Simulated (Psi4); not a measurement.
**H3NO (hydroxylamine): DSD-PBEP86/def2-TZVPP (density fitting for correlation)**

Aim: the vertical ionisation energy of H3NO (hydroxylamine) at DSD-PBEP86/def2-TZVPP (density fitting for correlation), from 2 runs. 

Program for the calculation: Psi4 1.11.

### 1 The molecule

H3NO: 5 atoms, total charge 0, spin state singlet. SMILES: `NO`. The coordinates come from a PBE0-D4/def2-TZVP relaxation. This is one conformer, not always the lowest.

Bond lengths: N1–O2 1.422 Å, N1–H3 1.016 Å, N1–H4 1.016 Å, O2–H5 0.960 Å. Angles: N1–O2–H5 102.8°, O2–N1–H3 104.5°, O2–N1–H4 104.5°, H3–N1–H4 106.0°.

### 2 The energy at DSD-PBEP86/def2-TZVPP (density fitting for correlation)

job.json

```json
{
  "schema_name": "qcschema_input",
  "schema_version": 1,
  "molecule": {
    "schema_name": "qcschema_molecule",
    "schema_version": 2,
    "symbols": ["N", "O", "H", "H", "H"],
    "geometry": [-0.31203158, -0.68273915, -0.60692334, 0.68872958, 1.25863319, 0.96009425, -0.30743954, -2.24881188, 0.50412224, -2.15740583, -0.20756752, -0.84321469, 2.08816626, 1.88046647, -0.01405956],
    "molecular_charge": 0,
    "molecular_multiplicity": 1,
    "fix_symmetry": "c1",
    "fix_com": true,
    "fix_orientation": true
  },
  "driver": "energy",
  "model": {
    "method": "dsd-pbep86",
    "basis": "def2-TZVPP"
  },
  "keywords": {
    "puream": true,
    "e_convergence": 1e-09,
    "d_convergence": 1e-08,
    "scf_type": "pk",
    "dft_radial_points": 99,
    "dft_spherical_points": 590,
    "num_frozen_docc": 2
  }
}
```

Command:

```
psi4 --qcschema job.json -n 1 --memory 2200MB
```

stdout:

```text
[...]
  Running in c1 symmetry.
[...]
  Nuclear repulsion =   39.593666455499566
[...]
  Multiplicity = 1
[...]
  Nalpha       = 9
  Nbeta        = 9
[...]
    Number of basis functions: 104
[...]
   @RKS iter   1:  -131.25246894887260   -5.31006e-01   4.10853e-03 ADIIS/DIIS
[...]
   @RKS iter  10:  -131.33012557960041   -2.16005e-11   5.97913e-09 DIIS
[...]
    Orbital Energies [Eh]
    ---------------------
    Doubly Occupied:
       1A    -20.082899     2A    -15.164381     3A     -1.287643
       4A     -0.987706     5A     -0.629788     6A     -0.618906
       7A     -0.566505     8A     -0.420681     9A     -0.372470
[...]
  @RKS Final Energy:  -131.33012557960041
   => Energetics <=
    Nuclear Repulsion Energy =             39.5936664554995659
    One-Electron Energy =                -258.2060966915316840
    Two-Electron Energy =                  92.0109309084068059
    DFT Exchange-Correlation Energy =      -4.7286262519751077
    Empirical Dispersion Energy =           0.0000000000000000
    VV10 Nonlocal Energy =                  0.0000000000000000
    Total Energy =                       -131.3301255796004057
[...]
 Multipole Moments:
 ------------------------------------------------------------------------------------
     Multipole            Electronic (a.u.)      Nuclear  (a.u.)        Total (a.u.)
 ------------------------------------------------------------------------------------
 L = 1.  Multiply by 2.5417464519 to convert [e a0] to [Debye]
 Dipole X            :         -3.0650302            2.9489365           -0.1160937
 Dipole Y            :         -4.8994491            4.7139785           -0.1854706
 Dipole Z            :         -3.1988990            3.0791386           -0.1197604
 Magnitude           :                                                    0.2494387
[...]
```

The result, in JSON:

```text
{
 "driver": "energy",
 "model": {
  "method": "dsd-pbep86",
  "basis": "def2-TZVPP"
 },
 "success": true,
 "return_result": -131.5734920317257,
 "properties": {
  "calcinfo_nbasis": 104,
  "calcinfo_nmo": 104,
  "calcinfo_nalpha": 9,
  "calcinfo_nbeta": 9,
  "calcinfo_natom": 5,
  "nuclear_repulsion_energy": 39.593666455499566,
  "return_energy": -131.5734920317257,
  "scf_one_electron_energy": -258.2060966915317,
  "scf_two_electron_energy": 92.0109309084068,
  "scf_xc_energy": -4.728626251975108,
  "scf_dipole_moment": [-0.11609373770378761, -0.18547060397537152, -0.11976043406732151],
  "scf_total_energy": -131.3301255796004,
  "scf_iterations": 10
 }
}
```

It took 17 s on 1 thread of Intel Xeon Platinum 8259CL at 2.50GHz (Skylake/Cascade Lake), shared host; peak memory 0.84 GiB.

### 3 The doublet cation, same level

input.in

```
memory 2200 mb

molecule m {
  1 2
  N
  O 1 1.422492
  H 1 1.016107 2 104.5268
  H 1 1.016107 3 105.98182 2 -110.10349
  H 2 0.960435 1 102.8036 3 124.34587
  symmetry c1
}

set globals {
  reference            uks
  puream               true
  e_convergence        1e-09
  d_convergence        1e-08
  scf_type             pk
  dft_radial_points    99
  dft_spherical_points 590
  num_frozen_docc      2
  maxiter              100
}

energy_value, wavefunction = energy("dsd-pbep86/def2-TZVPP", return_wfn=True)
```

Command:

```
psi4 -n 1 input.in input.out
```

input.out:

```text
[...]
  Running in c1 symmetry.
[...]
  Nuclear repulsion =   39.593667661871486
[...]
  Multiplicity = 2
[...]
  Nalpha       = 9
  Nbeta        = 8
[...]
    Number of basis functions: 104
[...]
   @UKS iter   1:  -130.91119935282026   -1.89736e-01   2.93388e-03 DIIS/ADIIS
[...]
   @UKS iter  15:  -130.96371708008220   -3.95062e-12   5.47345e-09 DIIS
[...]
   @S^2 Observed:                7.590551032E-01
[...]
    Orbital Energies [Eh]
    ---------------------
    Alpha Occupied:
       1A    -20.432578     2A    -15.614723     3A     -1.649572
       4A     -1.381716     5A     -1.011231     6A     -0.988582
       7A     -0.946684     8A     -0.813310     9A     -0.756571
    Alpha Virtual:
      10A     -0.139766    11A     -0.132117    12A     -0.074533
      13A     -0.056769    14A      0.118851    15A      0.126046
      16A      0.141833    17A      0.216249    18A      0.254181
      19A      0.269877    20A      0.285541    21A      0.307374
      22A      0.342998    23A      0.409993    24A      0.444169
      25A      0.479248    26A      0.534710    27A      0.625023
[...]
  @UKS Final Energy:  -130.96371708008220
   => Energetics <=
    Nuclear Repulsion Energy =             39.5936676618714856
    One-Electron Energy =                -251.7223303651436481
    Two-Electron Energy =                  85.7870965306069877
    DFT Exchange-Correlation Energy =      -4.6221509074170353
    Empirical Dispersion Energy =           0.0000000000000000
    VV10 Nonlocal Energy =                  0.0000000000000000
    Total Energy =                       -130.9637170800822048
  UHF NO Occupations:
  HONO-2 :    7  A 1.9990760
  HONO-1 :    8  A 1.9972760
[...]
 Multipole Moments:
 ------------------------------------------------------------------------------------
     Multipole            Electronic (a.u.)      Nuclear  (a.u.)        Total (a.u.)
 ------------------------------------------------------------------------------------
 L = 1.  Multiply by 2.5417464519 to convert [e a0] to [Debye]
 Dipole X            :         -0.2011714            0.1226740           -0.0784974
 Dipole Y            :         -0.1379552            0.0853188           -0.0526364
 Dipole Z            :         -0.0555376           -0.9737493           -1.0292869
 Magnitude           :                                                    1.0336169
[...]
```

Run time: 32 s. Hardware: 1 thread of Intel Xeon Platinum 8259CL at 2.50GHz (Skylake/Cascade Lake), shared host; peak memory 0.84 GiB.

### 4 Results

Level: DSD-PBEP86/def2-TZVPP (density fitting for correlation), 2 core orbitals frozen.

```
                                                                quantity          value
                                              singlet H3NO: total energy  -131.57349 Eh
                         singlet H3NO: HOMO energy (SCF part's orbitals)      -10.14 eV
                         singlet H3NO: LUMO energy (SCF part's orbitals)        2.73 eV
                       singlet H3NO: HOMO–LUMO gap (SCF part's orbitals)       12.87 eV
                                            doublet cation: total energy  -131.18442 Eh
doublet cation: HOMO energy (SCF part's orbitals) (highest over α and β)      -20.39 eV
 doublet cation: LUMO energy (SCF part's orbitals) (lowest over α and β)       -9.86 eV
                                                    doublet cation: ⟨S²⟩          0.759
                      vertical ionisation energy (to the doublet cation)      10.587 eV
```

Removing an electron at fixed nuclei costs 10.59 eV (244 kcal/mol). −ε(HOMO) before ionisation, 10.14 eV, is 0.45 eV below this ionisation energy.
